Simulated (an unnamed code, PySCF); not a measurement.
Complex: HF (SMILES F) (first 2 atoms) with HF (SMILES F); geometry from B3LYP-D3(BJ)/def2-TZVP.
(charge 0, multiplicity 1):
```
atom    x (Å)    y (Å)    z (Å)
----  -------  -------  -------
F     -0.0019  -0.0457   0.2412
H     -0.5306  -0.7020  -0.1468
F     -0.1421  -0.3361   2.9375
H      0.0030  -0.1143   2.0442
```

Interaction energies are E(AB) − E(A) − E(B) at the monomers' geometry in the complex; basis-set methods are counterpoise corrected. Rows marked so take none.

Rows in 3-21G, 6-31G* carry no dispersion term and start afresh at each structure (6-31G* with six Cartesian d functions).

Programs: unnamed code (Gaussian orbitals); PySCF for 3-21G rows, 6-31G* rows, the dispersion terms.

Question: One of these levels gives -3.10 kcal/mol for the interaction energy. Name it.
A. BP86/6-31G* (no counterpoise)
B. r2SCAN-D3(BJ)/def2-TZVPPD
C. revPBE/def2-TZVPPD
D. B3LYP/3-21G (no counterpoise)

Answer: C, revPBE/def2-TZVPPD. The others give -7.65 (BP86/6-31G* (no counterpoise)), -5.13 (r2SCAN-D3(BJ)/def2-TZVPPD), -14.04 (B3LYP/3-21G (no counterpoise))

The unnamed code is a quantum-chemistry and plane-wave program.
